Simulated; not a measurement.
## Volume per atom (Å³) in related cells

A. TiS2 (Fd-3m), a model cell or one not matched here to a measured phase
B. TiS2 (CdI2 type, P-3m1)

Computed with an electronic-structure code (plane waves, PAW), its PAW set soft_1. Each column's cells are at rest at that level; cells on a host keep its relaxed lattice. The structures are the rest points that the relaxations reached, not proven lowest.

```tsv
cell	PBE+D3(BJ)
A	18.50
B	17.97
```

With PBE+D3(BJ) the value of A exceeds that of B by 0.53 Å³.

The program is a quantum-chemistry and plane-wave code.
